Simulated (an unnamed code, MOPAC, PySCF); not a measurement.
Complex: HF (SMILES F) (first 2 atoms) with HF (SMILES F); geometry from B3LYP-D3(BJ)/def2-TZVP, rigid monomers moved along the line of their centres of mass till F1···H4 is 1.62 Å.
(charge 0, multiplicity 1):
```xyz
4

F     -0.0019    -0.0457     0.2412
H     -0.5306    -0.7020    -0.1468
F     -0.1350    -0.3196     2.7580
H      0.0102    -0.0978     1.8647
```

Monomers are frozen at their geometry in the pair; levels with a basis set take the counterpoise correction. Rows marked so take none.

Rows in 3-21G, STO-3G carry no dispersion term and start afresh at each structure. The state reached by PM6 isn't checked.

Codes used: unnamed code (Gaussian orbitals); MOPAC for PM6 (differences of heats of formation); PySCF for 3-21G rows, STO-3G rows, the dispersion terms.

Question: One of these levels gives -11.20 kcal/mol for the interaction energy. Which?
(A) HF/3-21G (no counterpoise)
(B) r2SCAN-D3(BJ)/def2-TZVPPD
(C) PM6
(D) HF/STO-3G (no counterpoise)

Answer: A, HF/3-21G (no counterpoise). The others give 6.79 (PM6), -5.55 (HF/STO-3G (no counterpoise)), -4.57 (r2SCAN-D3(BJ)/def2-TZVPPD)

The unnamed code is a first-principles code.
